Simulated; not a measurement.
A run for the program: R-CCSD(T)/aug-cc-pV(T+d)Z on H2S (SMILES S). Files ending in .json are basis or fitting sets from the Basis Set Exchange.

Input:
```yaml
crystal:
  periodic: [false, false, false]
  atoms:
    - {symbol: S, position_ang: [-0.20466250, 0.14233017, 3.69235758]}
    - {symbol: H, position_ang: [0.94251898, -0.48369684, 3.38566759]}
    - {symbol: H, position_ang: [-0.94550326, -0.89885740, 3.28115322]}
basis:
  gaussian:
    orbitals: aug-cc-pV_T+d_Z.json
magnetization: {spin_polarized: false}
correlation: {method: ccsd_t, electrons: outside_noble_gas}
scf: {lower_state_search: off}
```

**Question.** Give the final energy of this run.

**Answer.** -398.9436 hartree (reference determinant -398.7158, T1 diagnostic 0.010).
